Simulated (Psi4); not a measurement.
# PBE0/cc-pVDZ run of C4H6 (1,2-butadiene)

Aim: the energy change on altering one bond length of C4H6 (1,2-butadiene) at PBE0/cc-pVDZ, from 2 runs. 

The calculation is run with Psi4 1.11.

## (1) Starting point

The species is C4H6 (10 atoms), meant as a singlet with charge 0. As SMILES, `C=C=CC`. Geometry: relaxed at PBE0-D4/def2-TZVP.

Bond lengths: C1–C2 1.301 Å, C2–C3 1.301 Å, C3–C4 1.498 Å, C1–H5 1.086 Å, C1–H6 1.086 Å, C3–H7 1.089 Å, C4–H8 1.094 Å, C4–H9 1.090 Å, C4–H10 1.094 Å. Some angles: C1–C2–C3 179.8°, C2–C3–C4 124.8°, C2–C1–H5 121.3°, C2–C1–H6 121.3°, C2–C3–H7 117.8°, C4–C3–H7 117.3°, C3–C4–H8 110.7°, C3–C4–H9 111.2°, C3–C4–H10 110.7°, H5–C1–H6 117.4°.

## (2) Energy and gradient at PBE0/cc-pVDZ

Input file c4h6.xyz:

```xyz
10
C4H6
C     -1.028170     1.640200    -0.807680
C     -0.215030     0.655980    -0.558970
C      0.595630    -0.329840    -0.305630
C      0.514080    -1.216670     0.898340
H     -1.938560     1.489100    -1.379480
H     -0.821990     2.645600    -0.453790
H      1.393720    -0.527930    -1.019220
H      0.380720    -2.261210     0.601840
H     -0.317990    -0.932190     1.542300
H      1.437620    -1.163020     1.482300
```

Input file calc.py:

```python
import psi4

psi4.set_memory(2200000000)
psi4.set_num_threads(1)
psi4.core.set_output_file('psi4.out', False)

with open('c4h6.xyz') as f:
    atoms = ''.join(f.readlines()[2:])
molecule = psi4.geometry('0 1\n' + atoms + 'symmetry c1\nno_reorient\nno_com')

options = {'basis': 'cc-pVDZ', 'puream': True, 'e_convergence': 1e-09, 'd_convergence': 1e-08, 'scf_type': 'pk', 'dft_radial_points': 99, 'dft_spherical_points': 590}
psi4.set_options(options)

e_tot = psi4.gradient("pbe0")
print('gradient / Eh bohr^-1')
print(e_tot.np.round(6))
```

Run with:

```sh
$ python calc.py
```

psi4.out:

```text
[...]
  Running in c1 symmetry.
[...]
  Nuclear repulsion =  102.773155451458948
[...]
  Multiplicity = 1
[...]
  Nalpha       = 15
  Nbeta        = 15
[...]
    Number of basis functions: 86
[...]
   @RKS iter   1:  -155.50280028839222   -3.72222e-01   8.00223e-03 ADIIS/DIIS
[...]
   @RKS iter  11:  -155.78298678796551   -1.56319e-11   8.19047e-09 DIIS
[...]
    Orbital Energies [Eh]
    ---------------------
    Doubly Occupied:
       1A    -10.243889     2A    -10.240171     3A    -10.233560
       4A    -10.233216     5A     -0.827139     6A     -0.758696
       7A     -0.671640     8A     -0.525980     9A     -0.474569
      10A     -0.451996    11A     -0.428717    12A     -0.423022
      13A     -0.384085    14A     -0.273668    15A     -0.260303
[...]
  @RKS Final Energy:  -155.78298678796551
   => Energetics <=
    Nuclear Repulsion Energy =            102.7731554514589476
    One-Electron Energy =                -411.3871788322267093
    Two-Electron Energy =                 170.8271758605286550
    DFT Exchange-Correlation Energy =     -17.9961392677264058
    Empirical Dispersion Energy =           0.0000000000000000
    VV10 Nonlocal Energy =                  0.0000000000000000
    Total Energy =                       -155.7829867879655126
[...]
 Multipole Moments:
 ------------------------------------------------------------------------------------
     Multipole            Electronic (a.u.)      Nuclear  (a.u.)        Total (a.u.)
 ------------------------------------------------------------------------------------
 L = 1.  Multiply by 2.5417464519 to convert [e a0] to [Debye]
 Dipole X            :          1.3266335           -1.2612410            0.0653925
 Dipole Y            :         -7.2181599            7.0833927           -0.1347672
 Dipole Z            :          7.4020290           -7.3126543            0.0893747
 Magnitude           :                                                    0.1744311
[...]
  -Total Gradient:
     Atom            X                  Y                   Z
    ------   -----------------  -----------------  -----------------
       1        0.003716563343    -0.004476727977     0.001117740157
       2        0.000374786428    -0.000700879512     0.000433007868
       3       -0.003658532170     0.007186715517    -0.004550397412
       4       -0.000200457452    -0.002304135768     0.003052699221
       5        0.005127211116     0.000801344806     0.003241264959
       6       -0.001114954645    -0.005679778830    -0.001997079027
       7       -0.004446312208     0.001139217895     0.003966547112
       8        0.000598541741     0.005438427172     0.001359239931
       9        0.004318870111    -0.001324531313    -0.003544994477
      10       -0.004715732795    -0.000079675370    -0.003077974686
[...]
```

The script printed:

```text
gradient / Eh bohr^-1
[[ 3.717e-03 -4.477e-03  1.118e-03]
 [ 3.750e-04 -7.010e-04  4.330e-04]
 [-3.659e-03  7.187e-03 -4.550e-03]
 [-2.000e-04 -2.304e-03  3.053e-03]
 [ 5.127e-03  8.010e-04  3.241e-03]
 [-1.115e-03 -5.680e-03 -1.997e-03]
 [-4.446e-03  1.139e-03  3.967e-03]
 [ 5.990e-04  5.438e-03  1.359e-03]
 [ 4.319e-03 -1.325e-03 -3.545e-03]
 [-4.716e-03 -8.000e-05 -3.078e-03]]
```

Wall time 27 s (1 thread of Intel Xeon 6975P-C (Granite Rapids), shared host); peak memory 0.96 GiB.

## (3) The distorted shape, same level

Input file job.json:

```json
{
  "schema_name": "qcschema_input",
  "schema_version": 1,
  "molecule": {
    "schema_name": "qcschema_molecule",
    "schema_version": 2,
    "symbols": ["C", "C", "C", "C", "H", "H", "H", "H", "H", "H"],
    "geometry": [-2.13775835, 2.14962394, -1.8606508, -0.60114645, 0.28971769, -1.39065701, 0.93077893, -1.57321212, -0.9119138, 0.77667177, -3.24907794, 1.36325976, -3.85814611, 1.86408632, -2.9411962, -1.55333598, 4.99945944, -0.85753882, 2.43895046, -1.94754796, -2.26040346, 0.52465789, -5.22297246, 0.80295597, -0.79571265, -2.71148865, 2.5801678, 2.52190943, -3.14769413, 2.46678423],
    "molecular_charge": 0,
    "molecular_multiplicity": 1,
    "fix_symmetry": "c1"
  },
  "driver": "gradient",
  "model": {
    "method": "pbe0",
    "basis": "cc-pVDZ"
  },
  "keywords": {
    "puream": true,
    "e_convergence": 1e-09,
    "d_convergence": 1e-08,
    "scf_type": "pk",
    "dft_radial_points": 99,
    "dft_spherical_points": 590
  }
}
```

Run with:

```sh
$ psi4 --qcschema job.json -n 1 --memory 2200MB
```

stdout:

```text
[...]
  Running in c1 symmetry.
[...]
  Nuclear repulsion =  101.251029484778996
[...]
  Multiplicity = 1
[...]
  Nalpha       = 15
  Nbeta        = 15
[...]
    Number of basis functions: 86
[...]
   @RKS iter   1:  -155.35587591792532   -3.78946e-01   8.52234e-03 DIIS/ADIIS
[...]
   @RKS iter  12:  -155.70770005821717   -7.07701e-12   8.57529e-09 DIIS
[...]
    Orbital Energies [Eh]
    ---------------------
    Doubly Occupied:
       1A    -10.269844     2A    -10.250202     3A    -10.246875
       4A    -10.238220     5A     -0.831292     6A     -0.755484
       7A     -0.671282     8A     -0.522711     9A     -0.474915
      10A     -0.436084    11A     -0.431737    12A     -0.390173
      13A     -0.376714    14A     -0.275902    15A     -0.259599
[...]
  @RKS Final Energy:  -155.70770005821717
   => Energetics <=
    Nuclear Repulsion Energy =            101.2510294847789964
    One-Electron Energy =                -408.2632968418490691
    Two-Electron Energy =                 169.1975910028619978
    DFT Exchange-Correlation Energy =     -17.8930237040091065
    Empirical Dispersion Energy =           0.0000000000000000
    VV10 Nonlocal Energy =                  0.0000000000000000
    Total Energy =                       -155.7077000582171706
[...]
 Multipole Moments:
 ------------------------------------------------------------------------------------
     Multipole            Electronic (a.u.)      Nuclear  (a.u.)        Total (a.u.)
 ------------------------------------------------------------------------------------
 L = 1.  Multiply by 2.5417464519 to convert [e a0] to [Debye]
 Dipole X            :         -0.2465104            0.3637036            0.1171932
 Dipole Y            :          0.7727191           -1.1418758           -0.3691567
 Dipole Z            :         -1.6712598            1.7582423            0.0869826
 Magnitude           :                                                    0.3969595
[...]
  -Total Gradient:
     Atom            X                  Y                   Z
    ------   -----------------  -----------------  -----------------
       1       -0.020656394525    -0.068199702833    -0.027968818850
       2        0.008512919409    -0.022076652605     0.000126457993
       3       -0.007562749622     0.011814318074    -0.006830762308
       4        0.000703873361    -0.002806542844     0.003689264006
       5        0.005908252010    -0.009478250038     0.001334324115
       6        0.017838564761     0.085485978246     0.030248350477
       7       -0.004380785812     0.001410839108     0.004078083613
       8        0.000376825933     0.005474992677     0.001477188637
       9        0.004227891270    -0.001424917574    -0.003419423583
      10       -0.004968290744    -0.000199951006    -0.002734628338
[...]
```

It took 36 s on 1 thread of Intel Xeon 6975P-C (Granite Rapids), shared host; peak memory 0.96 GiB.

## (4) Outcome

Level: PBE0/cc-pVDZ.

| quantity | value |
| --- | --- |
| first shape: total energy | -155.78299 Eh |
| first shape: dipole moment | 0.44 D |
| first shape: HOMO energy | -7.08 eV |
| first shape: LUMO energy | 0.67 eV |
| first shape: HOMO–LUMO gap | 7.75 eV |
| first shape: largest force on an atom | 0.476 eV/Å |
| distorted shape: total energy | -155.70770 Eh |
| distorted shape: dipole moment | 1.01 D |
| distorted shape: HOMO energy | -7.06 eV |
| distorted shape: LUMO energy | -0.86 eV |
| distorted shape: HOMO–LUMO gap | 6.20 eV |
| distorted shape: largest force on an atom | 4.752 eV/Å |
| energy change with the C1–H6 bond stretched from 1.086 to 1.628 Å | 2.049 eV |

**Reading.** With the C1–H6 bond stretched from 1.086 to 1.628 Å the energy rises by 2.05 eV (198 kJ/mol). The first shape isn't relaxed at this level, so the change isn't measured from a minimum. The largest force (first shape) is 0.48 eV/Å: the shape isn't a stationary point for this species at this level.
